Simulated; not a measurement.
# Band gap of zinc-blende HgS (metastable phase) at several levels of theory

No measured value is used here.

```json
[
 {"level (code)": "LDA+SOC", "value (eV)": "0.04 (indirect)", "cell (Å³/atom)": "24.91"},
 {"level (code)": "BLYP", "value (eV)": "0.00", "cell (Å³/atom)": "24.91"},
 {"level (code)": "PBE+SOC", "value (eV)": "0.04 (indirect)", "cell (Å³/atom)": "24.91"},
 {"level (code)": "revPBE", "value (eV)": "0.00", "cell (Å³/atom)": "27.73"},
 {"level (code)": "RPBE", "value (eV)": "0.00", "cell (Å³/atom)": "24.91"},
 {"level (code)": "PBE-D3(BJ)", "value (eV)": "0.00", "cell (Å³/atom)": "25.86"},
 {"level (code)": "PBE-D4", "value (eV)": "0.00", "cell (Å³/atom)": "25.86"},
 {"level (code)": "rVV10", "value (eV)": "0.00", "cell (Å³/atom)": "27.17"},
 {"level (code)": "B3LYP (VWN-RPA form)", "value (eV)": "(withheld)", "cell (Å³/atom)": "24.91"},
 {"level (code)": "PBE0+SOC", "value (eV)": "(withheld)", "cell (Å³/atom)": "24.91"},
 {"level (code)": "Hartree–Fock", "value (eV)": "(withheld)", "cell (Å³/atom)": "24.91"}
]
```

Question: What belongs in the gaps?

Answer: 
- B3LYP (VWN-RPA form), value (eV): 0.60
- PBE0+SOC, value (eV): 0.95 (direct)
- Hartree–Fock, value (eV): 6.53

Computed values are for a static lattice. Spin–orbit coupling is included only where a level's name says +SOC; with heavier elements it mostly lowers gaps, but where bands touch without it, it can open a small one. The 0.04 eV gaps of LDA+SOC and PBE+SOC are of this kind, between inverted bands, not ordinary semiconductor gaps. A gap of zero means that the bands touch or overlap; how far they overlap is not shown.  revPBE: the cell is over a tenth larger than the published one: both are zinc-blende, and revPBE tends to overestimate volumes. Values are at the published cell; revPBE at the level's own relaxed cell; PBE-D3(BJ) at the level's own relaxed cell; PBE-D4 at the level's own equilibrium cell; rVV10 at the level's own relaxed cell. Cutoffs and k meshes differ between the levels. The program's density-functional and Hartree–Fock values are scalar-relativistic unless marked +SOC, with PAW data made under PBE.
